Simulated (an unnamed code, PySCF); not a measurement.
Free Lewis bases, with no acid bound to them. All species are isolated molecules in the gas phase. One relaxed conformer stands for each flexible species; it need not be the lowest. Strings in code marks are SMILES.

Quantity: vertical ionisation energy (energy after one electron is removed minus that of the parent at the parent's geometry), in eV.

Level 1: B3LYP-D3(BJ)/def2-TZVP // B3LYP-D3(BJ)/def2-SVP (PySCF)
Level 2: PBE-D3(BJ)/def2-TZVP // B3LYP-D3(BJ)/def2-SVP (PySCF)
Level 3: frozen-core MP2/cc-pVTZ // B3LYP-D3(BJ)/def2-SVP (unnamed code)
Level 4: HF/cc-pVTZ // B3LYP-D3(BJ)/def2-SVP (unnamed code)

```json
[
 {"species": "`COC`", "level 2": "9.71", "level 3": "10.44", "level 4": "8.87"},
 {"species": "`CO`", "level 2": "10.63", "level 3": "11.29", "level 4": "9.68"},
 {"species": "`N`", "level 2": "10.98", "level 3": "10.93", "level 4": "9.43"},
 {"species": "`CN(C)C`", "level 2": "8.14", "level 3": "8.54", "level 4": "7.09"},
 {"species": "`CC#N`", "level 2": "12.08", "level 3": "12.82", "level 4": "10.84"}
]
```

Q: What does level 1 give for each, and how far do the other levels lie from it on average?

A: 
- `COC`: 9.95
- `CO`: 10.86
- `N`: 11.03
- `CN(C)C`: 8.29
- `CC#N`: 12.20
Mean absolute difference from level 1, which has limits of its own, over these rows (drawn at random from the members that have all these levels): level 2 0.157 eV, level 3 0.376 eV, level 4 1.28 eV.
